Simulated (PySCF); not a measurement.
Geometries of 2 isomers of C3H4F2S, from PBE0-D3(BJ)/def2-SVP geometry optimisation, gas phase (PySCF). One conformer each, no zero-point energy, no frequencies.

Question: Which isomer lies lower at this level?
A.
```xyz
10
angstrom
F     -1.899    0.314   -1.169
C     -1.158    0.249   -0.033
C      0.317    0.586   -0.236
C      0.888   -0.696    0.363
F      1.728   -1.365   -0.468
S     -0.773   -1.445    0.545
H     -1.679    0.835    0.740
H      0.663    1.527    0.217
H      0.534    0.601   -1.313
H      1.395   -0.585    1.334
```
B.
```xyz
10
angstrom
F     -0.208    0.830    1.607
C     -0.001    0.577    0.299
F      0.216    1.763   -0.306
C     -1.137   -0.199   -0.364
S      0.057   -1.409   -1.058
C      1.136   -0.409    0.039
H     -1.827   -0.641    0.368
H     -1.689    0.385   -1.113
H      1.444   -0.943    0.949
H      2.005    0.044   -0.456
```

Answer: B. That is `FC1(F)CSC1`, 8.3 kcal/mol below the other.

```
             SMILES                    atoms numbered as above      E (Eh)  relative (kcal/mol)  relative (kJ/mol)  dipole (D)
         FC1(F)CSC1     [F:1][C:2]1([F:3])[CH2:4][S:5][CH2:6]1  -713.76341                  0.0                0.0        0.53
F[C@@H]1C[C@H](F)S1  [F:1][C@@H:2]1[CH2:3][C@H:4]([F:5])[S:6]1  -713.75021                  8.3               34.7        2.77
```

As drawn, the lower has two fluorines on one carbon, which the higher lacks.

Of two timed runs behind this (PBE0-D3(BJ)/def2-SVP geometry optimisation; inputs of 10 atoms), the shorter took 16 s of wall time and the longer 33 s, on one thread (processor not recorded).
